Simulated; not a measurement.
One elementary step

Start structure (CH2OS2, closed shell), relaxed at PBE0-D4/def2-TZVP:

```
6
angstrom
H 0.9186 -0.9382 -1.1849
O 0.1770 -0.8847 -0.5621
C 0.2249 0.3325 -0.0234
S -1.0382 0.6193 1.1300
S 1.3400 1.4604 -0.3867
H -1.6222 -0.5894 1.0271
```

The step: CH₂OS₂ ([OH][C]([S])[SH]) → CH₂OS₂ ([O][C]([SH])[SH]); bonds formed: H1–S5; bonds broken: H1–O2. Computed with an electronic-structure code (basis: def2-TZVPP and def2-QZVPP); correlated methods freeze the cores. Extrapolation: Hartree–Fock as exp(−7.88 √X), correlation as X^−2.97. Energies below are by CCSD(T) at an estimated basis limit (MP2 extrapolated from triple and quadruple zeta, plus CCSD(T) − MP2 in triple zeta).

What are the electronic barrier and the energy of the step, from the start structure to the end structure? (Judge from chemistry; the value comes from the calculation.)

The calculation gives: Barrier 28.69 kcal/mol; step energy -3.60 kcal/mol (downhill); reverse barrier, their difference, 32.29 kcal/mol. Barrier and step energy count from the start structure, the reverse barrier from the end structure.

The saddle point: One imaginary mode of 1706i cm⁻¹.
| pair | start (Å) | saddle (Å) | end (Å) |
| --- | --- | --- | --- |
| H1–S5 | 2.56 | 1.64 | 1.34 |
| H1–O2 | 0.97 | 1.33 | 2.56 |

Zero-point energy (harmonic, PBE0-D4): ZPE is 19.84 kcal/mol at the start and 16.20 kcal/mol at the saddle, so the barrier goes from 28.69 to 25.04 kcal/mol.

First-order rate constant out of the start structure at 298 K by transition-state theory, with harmonic vibrational free energies alone and no tunnelling: ΔA‡ = 25.10 kcal/mol, so k = (kB T/h) exp(−ΔA‡/kB T) ≈ 10^-6 s⁻¹ (an order of magnitude at best: rotation, the number of equivalent paths and anharmonicity are left out).

The T1 diagnostic stays at or below 0.020.

Labels in which every atom is bracketed show which atoms are joined, not bond orders.

For scale, one of the runs: CCSD(T)/def2-TZVPP, 174 basis functions, launched by `dft run in.yaml --threads 2 --pin off --events-out ev --progress --plain --max-ram 4352MiB`. Time: 23 s of wall clock on 2 CPU threads of an Intel Xeon Platinum 8488C; the host was shared. Peak host memory: 1.5 GiB.
